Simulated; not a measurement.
The input, for the program:

```yaml
crystal:
  periodic: [false, false, false]
  atoms:
    - {symbol: C, position_ang: [0.000000, 0.000000, 1.813037]}
    - {symbol: Ge, position_ang: [0.000000, 0.000000, -0.097202]}
    - {symbol: O, position_ang: [0.000000, 0.000000, -1.715835]}
basis:
  gaussian: {orbitals: cc-pVDZ}
total_charge: 1
magnetization: {spin_polarized: false, initial_magnetization: 1}
correlation: {method: bccd, electrons: outside_noble_gas}
```

```sh
$ dft run in.yaml --threads 1 --pin off --events-out ev --progress --plain --max-ram 2393MiB
```

Roughly how long does this take on 1 thread of Arm Neoverse V1, shared host, and how much host memory?

28 s wall and 0.21 GiB.

```
591 factors; integrals over basis functions are off by at most 6.6e-4 eV
mean field evaluation 1: about -59508.8249 eV, gradient 7.8e1 eV
mean field evaluation 2: about -59508.8351 eV, gradient 7.8e1 eV
mean field evaluation 4: about -59522.1151 eV, gradient 2.2e1 eV
mean field evaluation 8: about -59524.9214 eV, gradient 3.4e-1 eV
mean field evaluation 16: about -59348.9062 eV, gradient 2.1e2 eV
mean field evaluation 32: about -59514.0653 eV, gradient 2.1e-6 eV
mean field evaluation 64: about -59514.6021 eV, gradient 3.7e0 eV
mean field evaluation 96: about -59521.2724 eV, gradient 7.4e0 eV
mean field evaluation 128: about -59523.4148 eV, gradient 1.6e0 eV
mean field evaluation 160: about -59514.0653 eV, gradient 1.2e-3 eV
...
mean field -59524.92113808 eV, -2187.5005043838 hartree, gradient 1.6e-6 eV, S^2 0.750000; 12 other end points of the search recorded, 0 dependent functions left out
...
determinant -59524.92113808 eV, -2187.5005043838 hartree, with singles and doubles -59535.24321221 eV, -2187.8798336114 hartree
determinant -59523.68506309 eV, -2187.4550794659 hartree, with singles and doubles -59534.28568819 eV, -2187.8446452527 hartree
determinant -59523.36936354 eV, -2187.4434777211 hartree, with singles and doubles -59534.99931073 eV, -2187.8708703973 hartree
determinant -59523.26734451 eV, -2187.4397285910 hartree, with singles and doubles -59532.73693381 eV, -2187.7877295790 hartree
determinant -59522.64501644 eV, -2187.4168584564 hartree, with singles and doubles -59532.95014544 eV, -2187.7955649621 hartree
determinant -59522.11751533 eV, -2187.3974731480 hartree, with singles and doubles -59532.84201733 eV, -2187.7915913272 hartree
determinant -59514.06530538 eV, -2187.1015598903 hartree, with singles and doubles -59524.37763695 eV, -2187.4805310858 hartree
determinant -59524.92113808 eV, -2187.5005043838 hartree, with singles and doubles -59535.25563267 eV, -2187.8802900550 hartree
determinant -59523.36936354 eV, -2187.4434777211 hartree, with singles and doubles -59535.16989433 eV, -2187.8771392292 hartree
unrestricted determinant -59525.49763236 eV, -2187.5216901579 hartree, S^2 1.8185
16 core orbitals not correlated: weight in the atoms' cores, before any rotation towards them, 0.989 or more for the frozen orbitals, at most 0.009 for the correlated occupied ones
reference -59524.92113808 eV, -2187.5005043838 hartree; 7, 6 occupied and 32, 33 virtual orbitals, 591 factors
second order -9.86156909 eV of doubles, -0.06315160 eV of singles
...
cycle   9  -10.19692956 eV  change   -3.1e-4 eV  update   2.9e-4
cycle  10  -10.19694728 eV  change   -1.8e-5 eV  update   1.8e-4
cycle  11  -10.19698079 eV  change   -3.4e-5 eV  update   1.5e-4
cycle  12  -10.19699655 eV  change   -1.6e-5 eV  update   9.6e-5
cycle  13  -10.19695258 eV  change    4.4e-5 eV  update   6.7e-5
cycle  14  -10.19693638 eV  change    1.6e-5 eV  update   5.0e-5
cycle  15  -10.19693567 eV  change    7.1e-7 eV  update   3.3e-5
cycle  16  -10.19692419 eV  change    1.1e-5 eV  update   2.3e-5
cycle  17  -10.19694445 eV  change   -2.0e-5 eV  update   1.3e-5
cycle  18  -10.19693480 eV  change    9.6e-6 eV  update   7.1e-6
WARN: the results are in doubt because among natural orbitals full CI differs from the method by -0.347 eV
Total energy: -59535.11807288 eV, -2187.8752348260 hartree
In doubt: among natural orbitals full CI differs from the method by -0.347 eV
```

The singles that turn the determinant into the Brueckner one have T1 = 0.048.
